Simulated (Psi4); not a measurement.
# wB97X-V/def2-SVP run of C4H5N (3-butenenitrile)

What is the vertical ionisation energy of C4H5N (3-butenenitrile) at wB97X-V/def2-SVP? 

The results are computed with Psi4 1.11.

2 further runs of the same task are left out: 2 set aside as unsound or not needed.

### Step 1. The system as given

C4H5N: 10 atoms, total charge 0, spin state singlet. SMILES: `C=CCC#N`. The shape is that of a PBE0-D4/def2-TZVP optimisation. This is one conformer, not always the lowest.

Bond lengths: C1–C2 1.322 Å, C2–C3 1.502 Å, C3–C4 1.453 Å, C4–N5 1.149 Å, C1–H6 1.085 Å, C1–H7 1.083 Å, C2–H8 1.086 Å, C3–H9 1.096 Å, C3–H10 1.096 Å. Some angles: C1–C2–C3 125.6°, C2–C3–C4 113.9°, C3–C4–N5 179.2°, C1–C2–H8 120.3°, C3–C2–H8 114.1°, C2–C1–H6 121.8°, C2–C1–H7 120.8°, C2–C3–H9 110.1°, C2–C3–H10 110.1°, C4–C3–H9 108.3°.

### Step 2. The energy at wB97X-V/def2-SVP

File c4h5n.json:

```json
{
  "schema_name": "qcschema_input",
  "schema_version": 1,
  "molecule": {
    "schema_name": "qcschema_molecule",
    "schema_version": 2,
    "symbols": ["C", "C", "C", "C", "N", "H", "H", "H", "H", "H"],
    "geometry": [-2.13501258, -1.30069849, -1.37269706, -0.62644421, -1.39216124, 0.61737352, 1.35965795, 0.52666667, 1.27462027, 1.53370172, 2.60253082, -0.51419448, 1.65143166, 4.23090782, -1.94585099, -2.03882552, 0.23300323, -2.73046528, -3.52055977, -2.76939364, -1.70604475, -0.76155963, -2.95024043, 1.94736277, 0.99097238, 1.31713911, 3.15319701, 3.21631386, -0.38323646, 1.39612966],
    "molecular_charge": 0,
    "molecular_multiplicity": 1,
    "fix_symmetry": "c1",
    "fix_com": true,
    "fix_orientation": true
  },
  "driver": "energy",
  "model": {
    "method": "wb97x-v",
    "basis": "def2-SVP"
  },
  "keywords": {
    "puream": true,
    "e_convergence": 1e-09,
    "d_convergence": 1e-08,
    "scf_type": "pk",
    "dft_radial_points": 99,
    "dft_spherical_points": 590
  }
}
```

Run with:

```bash
$ psi4 --qcschema c4h5n.json -n 1 --memory 1600MB
```

stdout:

```text
[...]
  Running in c1 symmetry.
[...]
  Nuclear repulsion =  143.411191704418968
[...]
  Multiplicity = 1
[...]
  Nalpha       = 18
  Nbeta        = 18
[...]
    Number of basis functions: 95
[...]
   @RKS iter   1:  -209.75456565198346   -7.88063e-01   5.87221e-03 DIIS/ADIIS
[...]
   @RKS iter  12:  -209.92321197244547   -8.72546e-12   8.17671e-09 DIIS
[...]
    Orbital Energies [Eh]
    ---------------------
    Doubly Occupied:
       1A    -14.418666     2A    -10.340798     3A    -10.322626
       4A    -10.310990     5A    -10.293795     6A     -1.033390
       7A     -0.955508     8A     -0.860152     9A     -0.714063
      10A     -0.629874    11A     -0.597741    12A     -0.589356
      13A     -0.534077    14A     -0.484538    15A     -0.468317
      16A     -0.441232    17A     -0.439960    18A     -0.382776
[...]
  @RKS Final Energy:  -209.92321197244547
   => Energetics <=
    Nuclear Repulsion Energy =            143.4111917044189681
    One-Electron Energy =                -565.1529941292423018
    Two-Electron Energy =                 232.5823243950800929
    DFT Exchange-Correlation Energy =     -20.9060500948793475
    Empirical Dispersion Energy =           0.0000000000000000
    VV10 Nonlocal Energy =                  0.1423161521771041
    Total Energy =                       -209.9232119724454719
[...]
 Multipole Moments:
 ------------------------------------------------------------------------------------
     Multipole            Electronic (a.u.)      Nuclear  (a.u.)        Total (a.u.)
 ------------------------------------------------------------------------------------
 L = 1.  Multiply by 2.5417464519 to convert [e a0] to [Debye]
 Dipole X            :        -10.3475250           10.2377802           -0.1097448
 Dipole Y            :        -28.7778997           27.6816531           -1.0962466
 Dipole Z            :         12.4536312          -11.5301640            0.9234672
 Magnitude           :                                                    1.4375646
[...]
```

The result, in JSON:

```text
{
 "driver": "energy",
 "model": {
  "method": "wb97x-v",
  "basis": "def2-SVP"
 },
 "success": true,
 "return_result": -209.92321197244547,
 "properties": {
  "calcinfo_nbasis": 95,
  "calcinfo_nmo": 95,
  "calcinfo_nalpha": 18,
  "calcinfo_nbeta": 18,
  "calcinfo_natom": 10,
  "nuclear_repulsion_energy": 143.41119170441897,
  "return_energy": -209.92321197244547,
  "scf_one_electron_energy": -565.1529941292423,
  "scf_two_electron_energy": 232.5823243950801,
  "scf_vv10_energy": 0.14231615217710408,
  "scf_xc_energy": -20.906050094879348,
  "scf_dipole_moment": [-0.10974482994735624, -1.096246556050886, 0.9234671955639495],
  "scf_total_energy": -209.92321197244547,
  "scf_iterations": 12
 }
}
```

It took 2.4 min on 1 thread of Intel Xeon 6975P-C (Granite Rapids), shared host; peak memory 0.91 GiB.

### Step 3. The doublet cation at the same level

File c4h5n.xyz:

```xyz
10
C4H5N
C     -1.129800    -0.688300    -0.726400
C     -0.331500    -0.736700     0.326700
C      0.719500     0.278700     0.674500
C      0.811600     1.377200    -0.272100
N      0.873900     2.238900    -1.029700
H     -1.078900     0.123300    -1.444900
H     -1.863000    -1.465500    -0.902800
H     -0.403000    -1.561200     1.030500
H      0.524400     0.697000     1.668600
H      1.702000    -0.202800     0.738800
```

File run_ase.py:

```python
import numpy as np
from ase.calculators.psi4 import Psi4
from ase.io import read

mol = read('c4h5n.xyz')
calc = Psi4(atoms=mol, method='wb97x-v', basis='def2-SVP', memory='1600MB', num_threads=1, charge=1, multiplicity=2, label='psi4-calc', reference='uks')
calc.psi4.set_options({'puream': True, 'e_convergence': 1e-09, 'd_convergence': 1e-08, 'scf_type': 'pk', 'dft_radial_points': 99, 'dft_spherical_points': 590, 'maxiter': 200})
mol.calc = calc

print(f'energy: {mol.get_potential_energy():.6f} eV')
```

Run with:

```bash
$ python run_ase.py
```

psi4-calc.dat:

```text
[...]
  Running in c1 symmetry.
[...]
  Nuclear repulsion =  143.411191678267613
[...]
  Multiplicity = 2
[...]
  Nalpha       = 18
  Nbeta        = 17
[...]
    Number of basis functions: 95
[...]
   @UKS iter   1:  -209.41543228996298   -4.48930e-01   4.85309e-03 DIIS/ADIIS
[...]
   @UKS iter  18:  -209.53851802379810   -7.36122e-12   6.90084e-09 DIIS
[...]
   @S^2 Observed:                7.519266257E-01
[...]
    Orbital Energies [Eh]
    ---------------------
    Alpha Occupied:
       1A    -14.607020     2A    -10.629166     3A    -10.616123
       4A    -10.568510     5A    -10.504222     6A     -1.255288
       7A     -1.210300     8A     -1.122364     9A     -0.978958
      10A     -0.890753    11A     -0.861056    12A     -0.822884
      13A     -0.796061    14A     -0.749367    15A     -0.701574
      16A     -0.645370    17A     -0.629725    18A     -0.622551
    Alpha Virtual:
      19A     -0.209850    20A     -0.077695    21A     -0.056106
      22A     -0.043570    23A     -0.017580    24A     -0.015687
      25A      0.035039    26A      0.037665    27A      0.058082
[...]
  @UKS Final Energy:  -209.53851802379810
   => Energetics <=
    Nuclear Repulsion Energy =            143.4111916782676133
    One-Electron Energy =                -556.4847032680728489
    Two-Electron Energy =                 224.1527080093906648
    DFT Exchange-Correlation Energy =     -20.7575672890811731
    Empirical Dispersion Energy =           0.0000000000000000
    VV10 Nonlocal Energy =                  0.1398528456976246
    Total Energy =                       -209.5385180237981047
[...]
 Multipole Moments:
 ------------------------------------------------------------------------------------
     Multipole            Electronic (a.u.)      Nuclear  (a.u.)        Total (a.u.)
 ------------------------------------------------------------------------------------
 L = 1.  Multiply by 2.5417464519 to convert [e a0] to [Debye]
 Dipole X            :          0.6891814           -1.8859155           -1.1967341
 Dipole Y            :          1.8546006           -4.4796269           -2.6250263
 Dipole Z            :         -0.9238831            1.9534815            1.0295984
 Magnitude           :                                                    3.0631697
[...]
```

Standard output:

```text
energy: -5701.833501 eV
```

Run time: 3.6 min. Hardware: 1 thread of Intel Xeon 6975P-C (Granite Rapids), shared host; peak memory 0.92 GiB.

### Step 4. Outcome

Level: wB97X-V/def2-SVP.

| quantity | value |
| --- | --- |
| singlet C4H5N: total energy | -209.92321 Eh |
| singlet C4H5N: dipole moment | 3.65 D |
| singlet C4H5N: HOMO energy | -10.42 eV |
| singlet C4H5N: LUMO energy | 2.40 eV |
| singlet C4H5N: HOMO–LUMO gap | 12.82 eV |
| doublet cation: total energy | -209.53852 Eh |
| doublet cation: HOMO energy (highest over α and β) | -16.91 eV |
| doublet cation: LUMO energy (lowest over α and β) | -10.52 eV |
| doublet cation: ⟨S²⟩ | 0.752 |
| vertical ionisation energy (to the doublet cation) | 10.468 eV |

What this shows: The vertical ionisation energy comes to 10.47 eV (241 kcal/mol). −ε(HOMO) before ionisation, 10.42 eV, is 0.05 eV below this ionisation energy.
